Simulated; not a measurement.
## Molecular dynamics of C₂H₇B

Input:

```yaml
crystal:
  periodic: [false, false, false]
  atoms:
    - { symbol: B, position_ang: [-0.059475, -0.103299, 0.039207] }
    - { symbol: C, position_ang: [-0.013582, 0.039524, 1.593675] }
    - { symbol: H, position_ang: [-0.990705, -0.004248, 2.096346] }
    - { symbol: H, position_ang: [0.690698, -0.651899, 2.080312] }
    - { symbol: H, position_ang: [0.401159, 1.050024, 1.78229] }
    - { symbol: H, position_ang: [0.980571, -0.326592, -0.547716] }
    - { symbol: C, position_ang: [-1.370184, 0.024369, -0.799765] }
    - { symbol: H, position_ang: [-1.665215, -1.018896, -1.033442] }
    - { symbol: H, position_ang: [-2.218961, 0.48332, -0.271877] }
    - { symbol: H, position_ang: [-1.228905, 0.507695, -1.778232] }
basis:
  gaussian: { orbitals: def2-SVPD }
hamiltonian:
  xc: pbe0
  dispersion: d4
md:
  timestep: 0.5
  n_steps: 150
  ensemble: nvt_nose_hoover
  temperature: 300.0
  initial_velocities: maxwell_boltzmann
  seed: 790501
  nose_hoover: { tau: 100.0, chain_length: 1 }
```

Launched with:

```bash
$ dft run input.yaml --threads 2 --pin off --max-ram 3072MiB --backend cpu --events-out ev --progress --plain --runs-dir out
```

It starts from a relaxed structure.

Output, in part (step lines, the closing report, with atoms numbered from 0):

```
md step     0: t =     0.00 fs  T =   300.0 K  F+E_penalty+E_count = -2858.88363534 eV  E_kin = 0.310224 eV  conserved = -2858.57341134 eV  (24 SCF iters)
[... lines left out ...]
Total energy: -2858.72302330 eV, -105.0561333942 hartree
Atom 0 at    -0.062409    -0.051842     0.037092 Å, force     0.130937     0.991562     0.028383 eV/Å
Atom 1 at     0.008184     0.084488     1.588816 Å, force    -0.199772    -0.264518     0.152255 eV/Å
Atom 2 at    -0.569298     0.984623     1.920797 Å, force     0.294736    -0.418917    -0.154799 eV/Å
Atom 3 at    -0.495345    -0.790637     2.058549 Å, force     0.157408     0.296855     0.029444 eV/Å
Atom 4 at     1.052873     0.149508     1.924114 Å, force    -0.177461     0.046403     0.319872 eV/Å
Atom 5 at     0.994546     0.123766    -0.564822 Å, force    -0.308941    -0.370543    -0.091912 eV/Å
Atom 6 at    -1.387626    -0.084756    -0.789340 Å, force     0.144113    -0.323199    -0.195299 eV/Å
Atom 7 at    -1.290974    -0.904180    -1.547010 Å, force    -0.167174     0.799724    -0.068579 eV/Å
Atom 8 at    -2.336038    -0.253673    -0.247621 Å, force     0.240374     0.152793     0.070262 eV/Å
Atom 9 at    -1.407172     0.942690    -1.259969 Å, force    -0.114218    -0.910159    -0.089626 eV/Å
Dipole moment:    -0.096694    -0.020358     0.049572 e Å
```

The steps, from the saved trajectory:

| time (fs) | T (K) | potential energy less start (eV) | conserved less start (meV/atom) |
| --- | --- | --- | --- |
| 0 | 300 | 0.000 | 0.00 |
| 2.5 | 213 | 0.091 | 0.10 |
| 5 | 148 | 0.157 | 0.06 |
| 7.5 | 91 | 0.218 | 0.13 |
| 10 | 173 | 0.133 | 0.05 |
| 12.5 | 205 | 0.100 | 0.07 |
| 15 | 198 | 0.108 | 0.05 |
| 17.5 | 138 | 0.171 | 0.10 |
| 20 | 139 | 0.170 | 0.09 |
| 22.5 | 190 | 0.117 | 0.06 |
| 25 | 219 | 0.089 | 0.06 |
| 27.5 | 200 | 0.110 | 0.05 |
| 30 | 142 | 0.171 | 0.12 |
| 32.5 | 187 | 0.125 | 0.04 |
| 35 | 191 | 0.123 | 0.10 |
| 37.5 | 228 | 0.086 | 0.02 |
| 40 | 148 | 0.170 | 0.11 |
| 42.5 | 148 | 0.171 | 0.06 |
| 45 | 142 | 0.179 | 0.11 |
| 47.5 | 213 | 0.107 | 0.04 |
| 50 | 226 | 0.096 | 0.08 |
| 52.5 | 217 | 0.108 | 0.07 |
| 55 | 180 | 0.148 | 0.07 |
| 57.5 | 151 | 0.180 | 0.09 |
| 60 | 177 | 0.155 | 0.07 |
| 62.5 | 182 | 0.152 | 0.10 |
| 65 | 225 | 0.110 | 0.04 |
| 67.5 | 188 | 0.152 | 0.10 |
| 70 | 176 | 0.167 | 0.06 |
| 72.5 | 145 | 0.201 | 0.11 |
| 75 | 186 | 0.161 | 0.08 |

All steps were run. The conserved energy stayed within 0.13 meV per atom of its start (net change 0.077 meV per atom), so the integration is sound. The mean temperature of the second half is 40 % below the set value. A run of 0.075 ps of so small a system gives no equilibrium averages.

The same pairs are bonded in the first frame and the last. Pairs count as bonded within 1.25 times the sum of covalent radii (0.12 Å more for H–H).

Last frame:

```xyz
10
Properties=species:S:1:pos:R:3
B -0.062 -0.052 0.037
C 0.008 0.085 1.589
H -0.569 0.985 1.921
H -0.495 -0.791 2.058
H 1.053 0.149 1.924
H 0.995 0.124 -0.565
C -1.388 -0.085 -0.789
H -1.291 -0.904 -1.547
H -2.336 -0.254 -0.248
H -1.407 0.943 -1.260
```

The run took 3.8 min on 2 threads of Intel(R) Xeon(R) Platinum 8488C (Sapphire Rapids), on a shared host, peak memory 0.26 GiB.
